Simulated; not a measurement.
## Which isomer of HNPSi gives these data?

These gas-phase data were calculated for one isomer of HNPSi at B3LYP-D3(BJ)/6-311G** (harmonic, unscaled wavenumbers; equilibrium rotational constants with average atomic masses):

| Quantity | Value |
| --- | --- |
| rotational constants | 216.8, 3.185, 3.139 GHz |
| all wavenumbers above 1500 cm⁻¹ | 1999 |

Candidates:

(1) `[SiH]=[N+]=[P-]`, a doublet
(2) `[Si]#[N+][PH-]`, a doublet

Q: Which structure fits?

A: Candidate (1). No mode falls between 2250 and 2520 cm⁻¹, where the P–H stretch of (2) would stand.

The same quantities for all candidates:

```
     rotational constants (GHz)  wavenumbers above 1500 cm⁻¹  E above the lowest, B3LYP-D3(BJ)/6-311G** (kcal/mol)
(1)         216.8, 3.185, 3.139                         2002                                                  12.9
(2)         255.8, 3.196, 3.156                         2269                                                   0.0
```

Harmonic stretches to hydrogen usually lie a few per cent above observed fundamentals. Each candidate is one conformer. Open shells are spin-unrestricted. Programs: an electronic-structure code.

Timing: 4 timed runs behind this (inputs of 4 atoms) took 56 to 67 s of wall time each, on one thread of AMD EPYC (Zen 3). Launch command: `dft run input.yaml --threads 1 --pin off --max-ram 2610MiB --events-out events.jsonl --progress --plain --runs-dir runs`. The hosts were shared with other jobs. The program was a development build.
